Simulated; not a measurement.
We consider chalcopyrite AgGaSe2, described by r²SCAN+rVV10 (PAW).

Run with plane-wave cutoff 560 eV, 8×8×8 k mesh, Fermi–Dirac smearing 0.01 eV, no spin polarisation, scalar-relativistic PAW data made under PBE.

Energies at three volumes about the minimum:

```csv
V (Å³/atom),E − E_lowest (meV/atom)
23.982,1.93
24.471,0.00
24.961,1.78
```

**Question.** Fit a parabola by hand: where is the minimum, and what is the bulk modulus?

**Answer.** Slopes: (0.00 − 1.93)/(24.471 − 23.982) = -3.947 and (1.78 − 0.00)/(24.961 − 24.471) = 3.633 meV/Å³. Curvature E″ = 2 × (3.633 − (-3.947))/(24.961 − 23.982) = 15.485 meV/Å⁶. From the middle of the first interval, the slope vanishes at V0 = 24.2265 − (-3.947)/15.485 = 24.481 Å³/atom. B = V0 E″ = 24.481 × 15.485 meV/Å³ × 0.1602 GPa per meV/Å³ = 60.7 GPa. The full Birch–Murnaghan fit to all volumes gives V0 = 24.471 Å³/atom and B0 = 60.6 GPa.

Shape and atoms are relaxed at each volume.
